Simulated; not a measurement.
A made-up structure of C2H3OS (charge -1), closed shell:

```xyz
7
angstrom
C -0.1222 1.1415 -0.4177
C 0.1711 -0.1173 -0.0107
S -0.8006 -1.2858 0.7876
O 0.0550 -2.5571 1.0098
H 0.6262 1.7485 -0.9148
H 0.8781 -2.9125 1.3801
H 1.1720 -0.5156 -0.1891
```

It is relaxed with PBE-D4/def2-SVPD and then PBE0-D4/def2-TZVPD. Atoms count as bonded within 1.22 times the sum of their covalent radii (H–H: 0.88 Å). The end point is not checked to be a true minimum.

Question: Does its bonding change? (A judgement: the text doesn't fix the answer.)

Answer: By the calculation: Yes. Formed: C1–H6; broken: O4–H6.

Where it ends: The first stage lowers the energy by 3.64 eV in 38 steps. It ends as C₂H₃OS ([CH2][CH][S][O]), total charge -1:
```
7
angstrom
C 0.5969 0.2311 0.5612
C 0.1979 -0.6331 -0.3990
S -0.2804 -2.2627 -0.2317
O -0.2011 -2.6711 1.2480
H 0.8766 1.2503 0.3162
H 0.6415 -0.0895 1.5958
H 0.1483 -0.3234 -1.4451
```

Labels in which every atom is bracketed show which atoms are joined, not bond orders.

For scale, one of the runs: PBE0-D4/def2-TZVPD relaxation, 187 basis functions, launched by `dft run in.yaml --threads 2 --pin off --events-out ev --progress --plain --max-ram 4352MiB`. Hardware: 2 CPU threads of an Arm Neoverse V2, shared host. Wall time about 27 s.
